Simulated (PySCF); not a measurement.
Spectra and structures to be paired. Theory: PySCF, TDDFT CAM-B3LYP/def2-SVPD, vertical, gas phase, core orbitals frozen in the response. Geometries: PBE0-D3(BJ)/def2-SVP; one conformer of each isolated species. Triplets are in the Tamm–Dancoff approximation. Relativistic effects are left out although some hold elements past zinc.

A. `Fc1cccc(F)n1`
B. `[GeH2]([SH])[O][SiH3]`
C. `C=C(Cl)/C=C(\Cl)C#CCC`
D. `C#CC=O`
E. `C=C/C=C\B(F)F`

Lowest singlet levels (six at most, fewer where fewer were computed) with oscillator strengths:

1. 6.03 eV (f 0.002); 6.29 eV (f 0.048); 6.94 eV (f 0.010); 7.16 eV (f 0.001); 7.47 eV (f 0.015); 7.65 eV (f 0.012); T1 5.63 eV
2. 5.46 eV (f 0.074); 6.19 eV (f 0.003); 6.43 eV (f 0.067); 6.59 eV (f 0.000); 7.37 eV (f 0.000); 7.56 eV (f 0.454); T1 4.28 eV
3. 5.24 eV (f 0.645); 6.28 eV (f 0.000); 6.99 eV (f 0.001); 7.08 eV (f 0.062); 7.46 eV (f 0.000); 7.50 eV (f 0.035); T1 2.86 eV
4. 4.55 eV (f 0.747); 4.99 eV (f 0.001); 5.45 eV (f 0.000); 5.72 eV (f 0.068); 5.76 eV (f 0.000); 6.01 eV (f 0.002); T1 2.46 eV
5. 3.88 eV (f 0.000); 4.91 eV (f 0.000); 5.81 eV (f 0.104); 6.88 eV (f 0.000); 7.46 eV (f 0.005); 8.35 eV (f 0.113); T1 3.27 eV

Task: Match each spectrum to its molecule.

Result: 1 = B, 2 = A, 3 = E, 4 = C, 5 = D.
- A: S1 at 5.46 eV, HOMO→LUMO (85%), HOMO-1→LUMO+1 (14%); Löwdin shares by element: HOMO carbon 72% or more (atoms not listed hold the other 28%); LUMO carbon 51% or more, nitrogen 19% (atoms not listed hold the other 30%); HOMO -9.01 and LUMO -0.21 eV; point group C2v, 2 of its 6 listed states under f = 0.0005.
- B: S1 at 6.03 eV, HOMO→LUMO+1 (42%), HOMO→LUMO (30%), HOMO→LUMO+4 (10%); Löwdin shares by element: HOMO sulfur 79%, germanium 7%, hydrogen 6% or more, oxygen 4%; LUMO sulfur 30%, germanium 26%, hydrogen 13% or more, silicon 10% (atoms not listed hold the other 20%); HOMO -9.09 and LUMO 0.57 eV.
- C: S1 at 4.55 eV, HOMO→LUMO (96%); Löwdin shares by element: HOMO carbon 60% or more (atoms not listed hold the other 40%); LUMO carbon 67% or more (atoms not listed hold the other 33%); HOMO -7.70 and LUMO -0.90 eV.
- D: S1 at 3.88 eV, HOMO→LUMO (96%); Löwdin shares by element: HOMO oxygen 68%, carbon 22% or more, hydrogen 8% or more; LUMO carbon 65%, oxygen 28%; HOMO -9.79 and LUMO -1.12 eV; point group Cs, 3 of its 6 listed states under f = 0.0005.
- E: S1 at 5.24 eV, HOMO→LUMO (97%); Löwdin shares by element: HOMO carbon 85%; LUMO carbon 60% or more, boron 13% (atoms not listed hold the other 27%); HOMO -8.60 and LUMO -0.98 eV.

Run times: 5 timed runs behind this (TDDFT CAM-B3LYP/def2-SVPD; inputs of 6 to 18 atoms) took 23 s to 4.2 min of wall time each (median 1.9 min), on one thread of Intel Xeon Platinum 8581C (where recorded). Some hosts were shared with other jobs.
